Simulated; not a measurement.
LuIO:
```cif
data_I2Lu2O2
_chemical_formula_sum 'Lu2 I2 O2'
_space_group_name_H-M_alt 'P4/nmm :1'
_space_group_IT_number 129
_space_group_name_Hall 'P 4ab 2ab -1ab'
_cell_length_a 3.84823
_cell_length_b 3.84823
_cell_length_c 9.29177
_cell_angle_alpha 90.000
_cell_angle_beta 90.000
_cell_angle_gamma 90.000
loop_
_space_group_symop_operation_xyz
  'x, y, z'
  '-y+1/2, x+1/2, z'
  '-x, -y, z'
  'y+1/2, -x+1/2, z'
  'x+1/2, -y+1/2, -z'
  '-y, -x, -z'
  '-x+1/2, y+1/2, -z'
  'y, x, -z'
  '-x+1/2, -y+1/2, -z'
  'y, -x, -z'
  'x+1/2, y+1/2, -z'
  '-y, x, -z'
  '-x, y, z'
  'y+1/2, x+1/2, z'
  'x, -y, z'
  '-y+1/2, -x+1/2, z'
loop_
_atom_site_label
_atom_site_type_symbol
_atom_site_symmetry_multiplicity
_atom_site_Wyckoff_symbol
_atom_site_fract_x
_atom_site_fract_y
_atom_site_fract_z
_atom_site_occupancy
Lu1 Lu 2 c 0.00000 0.50000 0.38576 1
I1 I 2 c 0.50000 0.00000 0.18250 1
O1 O 2 b 0.50000 0.50000 0.50000 1
```

Relaxed with r²SCAN+D4.

### Question
Which orbitals make up the states near the band edges in DFT-r²SCAN+D4 with PAW potentials?

### Answer
Top 1 eV of the valence band: I 5p 85 %, O 2p 8 %. Bottom 1 eV of the conduction band: Lu 5d 66 %, Lu 6s 14 %, outside the projected shells 14 %. Projections are on Löwdin-orthogonalised atomic valence shells; empty p or d shells of many metals are not among them.

### Question
Tabulate the density of states.

### Answer
States/eV per cell of 6 atoms, in 0.25 eV bins, energy from the valence-band maximum.

```csv
E (eV),total,Lu 4f,Lu 5d,I 5p
-7.85,0.00,0.00,0.00,0.00
-7.60,0.00,0.00,0.00,0.00
-7.35,0.00,0.00,0.00,0.00
-7.10,0.00,0.00,0.00,0.00
-6.85,0.00,0.00,0.00,0.00
-6.60,0.00,0.00,0.00,0.00
-6.35,0.00,0.00,0.00,0.00
-6.10,0.00,0.00,0.00,0.00
-5.85,0.00,0.00,0.00,0.00
-5.60,0.00,0.00,0.00,0.00
-5.35,0.00,0.00,0.00,0.00
-5.10,2.95,0.20,0.53,0.12
-4.85,4.46,0.42,0.74,0.25
-4.60,2.96,0.45,0.36,0.20
-4.35,7.11,0.88,1.12,0.41
-4.10,10.76,3.16,1.29,0.66
-3.85,10.98,5.74,0.78,0.36
-3.60,9.36,7.37,0.16,0.22
-3.35,78.06,74.58,0.49,2.29
-3.10,17.01,11.48,1.03,2.28
-2.85,4.86,2.21,0.38,1.02
-2.60,7.12,1.61,0.59,3.10
-2.35,5.62,0.99,0.39,2.44
-2.10,5.65,0.84,0.35,2.10
-1.85,8.61,1.07,0.64,2.75
-1.60,4.50,0.36,0.27,2.00
-1.35,6.53,0.22,0.29,4.50
-1.10,7.73,0.16,0.40,6.02
-0.85,5.15,0.08,0.23,4.18
-0.60,3.77,0.03,0.17,3.22
-0.35,3.47,0.02,0.18,3.05
-0.10,1.35,0.01,0.07,1.20
0.15,0.00,0.00,0.00,0.00
0.40,0.00,0.00,0.00,0.00
0.65,0.00,0.00,0.00,0.00
0.90,0.00,0.00,0.00,0.00
1.15,0.00,0.00,0.00,0.00
1.40,0.00,0.00,0.00,0.00
1.65,0.00,0.00,0.00,0.00
1.90,0.00,0.00,0.00,0.00
2.15,0.00,0.00,0.00,0.00
2.40,0.00,0.00,0.00,0.00
2.65,0.00,0.00,0.00,0.00
2.90,0.00,0.00,0.00,0.00
3.15,0.00,0.00,0.00,0.00
3.40,0.00,0.00,0.00,0.00
3.65,0.42,0.00,0.22,0.00
3.90,1.48,0.00,0.88,0.01
4.15,1.62,0.00,1.07,0.02
4.40,1.77,0.00,1.23,0.03
4.65,2.37,0.00,1.69,0.06
4.90,3.42,0.00,2.49,0.11
5.15,4.76,0.00,3.47,0.19
5.40,4.30,0.00,2.70,0.23
5.65,6.84,0.00,4.37,0.40
5.90,6.63,0.00,4.12,0.48
6.15,7.64,0.00,4.58,0.70
6.40,7.64,0.00,4.67,0.66
6.65,6.93,0.00,4.08,0.52
6.90,6.97,0.00,4.07,0.37
7.15,5.97,0.00,3.27,0.30
7.40,4.83,0.00,2.60,0.22
```

A phase with this formula and space group has been measured at room temperature (as given in COD 2216822: Acta Crystallographica Section E 63, i193 (2007)). Symmetry was held in the r²SCAN+D4 relaxation; its stability against distortions is not shown here. Scalar-relativistic: spin–orbit coupling is off unless named, which matters more the heavier the elements.

Potentials: the later of the program's two PAW sets.
